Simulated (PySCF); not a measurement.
**SiF2 (SMILES F[Si]F) at QCISD(T)/STO-6G**

Aim: the energy change on altering one bond length of SiF2 at QCISD(T)/STO-6G, from 2 runs. The job is set up through a Python script.

The calculation is run with PySCF 2.14.0.

8 further runs of the same task are left out: 8 set aside as unsound or not needed.

### Step 1. The molecule

SiF2 has 3 atoms, charge 0, and is taken as a singlet. SMILES: `F[Si]F`. The shape is that of a PBE0-D4/def2-TZVP optimisation.

Bond lengths: F1–Si2 1.602 Å, Si2–F3 1.602 Å. Angles: F1–Si2–F3 100.6°.

### Step 2. A single-point energy at QCISD(T)/STO-6G

The input, run.py:

```python
from pyscf import gto, cc

molecule = gto.M(
    atom='''
F      0.166300     1.246800     0.229400
Si    -0.594900    -0.046400    -0.330100
F      0.428600    -1.200400     0.100700
''',
    charge=0,
    spin=0,
    basis='sto-6g',
    max_memory=1860,
    verbose=3,
)

mf = molecule.RHF()
mf.conv_tol = 1e-10
mf.kernel()
if not mf.converged:
    mf = mf.newton().run(mf.mo_coeff, mf.mo_occ)

mycc = cc.QCISD(mf, frozen=7)
mycc.kernel()
e_t = mycc.qcisd_t()
etot = mycc.e_tot + e_t
print('E(%s) = %.9f' % ('QCISD(T)', etot))
```

Run with:

```sh
$ OMP_NUM_THREADS=1 python run.py
```

The log of the run:

```text
converged SCF energy = -485.819447721926
E(QCISD) = -485.9017935304968  E_corr = -0.08234580857126497
QCISD(T) correction = -0.00746564240176821
E(QCISD(T)) = -485.909259173
```

It took 0.6 s on 1 thread of Intel Xeon 6975P-C (Granite Rapids), shared host; peak memory 0.12 GiB.

### Step 3. The distorted shape at the same level

The input, start.xyz:

```xyz
3
F2Si
F     -0.038387     1.477585     0.143246
Si    -0.799587     0.184385    -0.416254
F      0.428600    -1.200400     0.100700
```

The input, input.py:

```python
from pyscf import gto, cc

mol = gto.M(
    atom='start.xyz',
    charge=0,
    verbose=4,
    basis='sto-6g',
    max_memory=1860,
)

mf = mol.RHF()
mf.conv_tol = 1e-10
mf.kernel()
if not mf.converged:
    mf = mf.newton().run(mf.mo_coeff, mf.mo_occ)

mycc = cc.QCISD(mf, frozen=7)
mycc.kernel()
e_t = mycc.qcisd_t()
energy = mycc.e_tot + e_t
print('E = %.10f Eh' % energy)
```

Run with:

```sh
$ OMP_NUM_THREADS=1 python input.py
```

The log of the run:

```text
PySCF version 2.14.0

[INPUT] num. atoms = 3
[INPUT] num. electrons = 32
[INPUT] charge = 0
[INPUT] spin (= nelec alpha-beta = 2S) = 0
[INPUT] symmetry False subgroup None
[INPUT] Mole.unit = angstrom
[INPUT] Symbol           X                Y                Z      unit          X                Y                Z       unit  Magmom
[INPUT]  1 F     -0.038387000000   1.477585000000   0.143246000000 AA   -0.072540916744   2.792230975765   0.270695708439 Bohr   0.0
[INPUT]  2 Si    -0.799587000000   0.184385000000  -0.416254000000 AA   -1.511000442763   0.348437151478  -0.786606058255 Bohr   0.0
[INPUT]  3 F      0.428600000000  -1.200400000000   0.100700000000 AA    0.809936616989  -2.268427239928   0.190295420744 Bohr   0.0

nuclear repulsion = 92.094115390304
number of shells = 11
number of NR pGTOs = 114
number of NR cGTOs = 19
basis = sto-6g
ecp = {}

******** <class 'pyscf.scf.hf.RHF'> ********
method = RHF
initial guess = minao
damping factor = 0
level_shift factor = 0
DIIS = <class 'pyscf.scf.diis.CDIIS'>
diis_start_cycle = 1
diis_space = 8
diis_damp = 0
SCF conv_tol = 1e-10
SCF conv_tol_grad = None
SCF max_cycles = 50
direct_scf = True
direct_scf_tol = 1e-13
Set gradient conv threshold to 1e-05
Initial guess from minao.
init E= -485.250347659492
  HOMO = -0.322807474640566  LUMO = 0.0547178719490998  gap/eV = 10.27299
cycle= 1 E= -485.61030457382  delta_E= -0.36  |g|= 0.471  |ddm|= 1.96
  HOMO = -0.12701750073924  LUMO = 0.149568959658549  gap/eV = 7.52630
cycle= 2 E= -485.742262289404  delta_E= -0.132  |g|= 0.217  |ddm|= 1.36
  HOMO = -0.252815888667013  LUMO = 0.205409215827352  gap/eV = 12.46894
cycle= 3 E= -485.764258494389  delta_E= -0.022  |g|= 0.0408  |ddm|= 0.358
  HOMO = -0.253996857758879  LUMO = 0.211921459397108  gap/eV = 12.67828
cycle= 4 E= -485.766235017097  delta_E= -0.00198  |g|= 0.0171  |ddm|= 0.139
  HOMO = -0.2545494331082  LUMO = 0.213935886670359  gap/eV = 12.74813
cycle= 5 E= -485.76662277133  delta_E= -0.000388  |g|= 0.00517  |ddm|= 0.0659
  HOMO = -0.252266662491496  LUMO = 0.21348020614718  gap/eV = 12.67362
cycle= 6 E= -485.766665867635  delta_E= -4.31e-05  |g|= 0.000826  |ddm|= 0.0267
  HOMO = -0.252690687167641  LUMO = 0.213877500363836  gap/eV = 12.69597
cycle= 7 E= -485.766666449914  delta_E= -5.82e-07  |g|= 0.000192  |ddm|= 0.00246
  HOMO = -0.252571950197556  LUMO = 0.213851662306761  gap/eV = 12.69203
cycle= 8 E= -485.766666499404  delta_E= -4.95e-08  |g|= 4.86e-05  |ddm|= 0.000841
  HOMO = -0.25257290848989  LUMO = 0.213851089144964  gap/eV = 12.69204
cycle= 9 E= -485.766666502073  delta_E= -2.67e-09  |g|= 1.2e-05  |ddm|= 0.00017
  HOMO = -0.252574622708431  LUMO = 0.213852938017007  gap/eV = 12.69214
cycle= 10 E= -485.766666502247  delta_E= -1.74e-10  |g|= 1.68e-06  |ddm|= 5.11e-05
  HOMO = -0.252574543425469  LUMO = 0.213852851868293  gap/eV = 12.69214
cycle= 11 E= -485.766666502248  delta_E= -1.59e-12  |g|= 6.15e-07  |ddm|= 6.37e-06
  HOMO = -0.252574544986558  LUMO = 0.213852791889896  gap/eV = 12.69213
Extra cycle  E= -485.76666650225  delta_E= -1.25e-12  |g|= 2.77e-07  |ddm|= 1.51e-06
converged SCF energy = -485.76666650225

******** <class 'pyscf.cc.qcisd.QCISD'> ********
QCISD nocc = 9, nmo = 12
frozen orbitals 7
max_cycle = 50
direct = 0
conv_tol = 1e-07
conv_tol_normt = 1e-05
diis_space = 6
diis_start_cycle = 0
diis_start_energy_diff = 1e+09
Init t2, MP2 energy = -485.842963783477  E_corr(MP2) -0.0762972812269229
Init E_corr(QCISD) = -0.0762972812269745
cycle = 1  E_corr(QCISD) = -0.0814320904037808  dE = -0.00513480918  norm(t1,t2) = 0.0896424
cycle = 2  E_corr(QCISD) = -0.0942481964393034  dE = -0.012816106  norm(t1,t2) = 0.0381582
cycle = 3  E_corr(QCISD) = -0.0941071929489034  dE = 0.00014100349  norm(t1,t2) = 0.026508
cycle = 4  E_corr(QCISD) = -0.0982462235023537  dE = -0.00413903055  norm(t1,t2) = 0.0121071
cycle = 5  E_corr(QCISD) = -0.0985261650171913  dE = -0.000279941515  norm(t1,t2) = 0.00527096
cycle = 6  E_corr(QCISD) = -0.0985007817485703  dE = 2.53832686e-05  norm(t1,t2) = 0.00339502
cycle = 7  E_corr(QCISD) = -0.0986157656534552  dE = -0.000114983905  norm(t1,t2) = 0.00138193
cycle = 8  E_corr(QCISD) = -0.0985993701560111  dE = 1.63954974e-05  norm(t1,t2) = 0.000571226
cycle = 9  E_corr(QCISD) = -0.0986171639237358  dE = -1.77937677e-05  norm(t1,t2) = 0.000316413
cycle = 10  E_corr(QCISD) = -0.0986142709472382  dE = 2.8929765e-06  norm(t1,t2) = 0.000102108
cycle = 11  E_corr(QCISD) = -0.0986148463653685  dE = -5.7541813e-07  norm(t1,t2) = 3.01056e-05
cycle = 12  E_corr(QCISD) = -0.0986158040197292  dE = -9.57654361e-07  norm(t1,t2) = 1.23283e-05
cycle = 13  E_corr(QCISD) = -0.098615776970517  dE = 2.70492122e-08  norm(t1,t2) = 5.20567e-06
QCISD converged
E(QCISD) = -485.8652822792202  E_corr = -0.098615776970517
QCISD(T) correction = -0.00840852379373453
E = -485.8736908030 Eh
```

It took 0.6 s on 1 thread of Intel Xeon 6975P-C (Granite Rapids), shared host; peak memory 0.12 GiB.

### Step 4. Outcome

Level: QCISD(T)/STO-6G, 7 core orbitals frozen.

```
                                                          quantity          value
                                         first shape: total energy  -485.90926 Eh
                 first shape: dipole moment (Hartree–Fock density)         1.00 D
                  first shape: HOMO energy (Hartree–Fock orbitals)       -7.00 eV
                  first shape: LUMO energy (Hartree–Fock orbitals)        6.69 eV
                first shape: HOMO–LUMO gap (Hartree–Fock orbitals)       13.69 eV
          first shape: correlation energy (7 core orbitals frozen)      -89.8 mEh
                                       first shape: (T) correction      -7.47 mEh
                                        first shape: T1 diagnostic          0.022
                                     distorted shape: total energy  -485.87369 Eh
             distorted shape: dipole moment (Hartree–Fock density)         1.84 D
              distorted shape: HOMO energy (Hartree–Fock orbitals)       -6.87 eV
              distorted shape: LUMO energy (Hartree–Fock orbitals)        5.82 eV
            distorted shape: HOMO–LUMO gap (Hartree–Fock orbitals)       12.69 eV
      distorted shape: correlation energy (7 core orbitals frozen)     -107.0 mEh
                                   distorted shape: (T) correction      -8.41 mEh
                                    distorted shape: T1 diagnostic          0.030
energy change with the Si2–F3 bond stretched from 1.602 to 1.922 Å       0.968 eV
```

With the Si2–F3 bond stretched from 1.602 to 1.922 Å the energy rises by 0.97 eV (93.4 kJ/mol). The first shape isn't relaxed at this level, so the change isn't measured from a minimum. The minimal basis adds a large error of its own. The T1 diagnostic (first shape) of 0.022 is above the customary mark for such species, so a single reference may not serve. The triples (first shape) make up 8.3 % of the correlation energy. The T1 diagnostic (distorted shape) of 0.030 is above the customary mark for such species, so a single reference may not serve. Mulliken charges (distorted shape) of the mean-field density run from -0.36 on F3 to +0.71 on Si2. The triples (distorted shape) make up 7.9 % of the correlation energy.
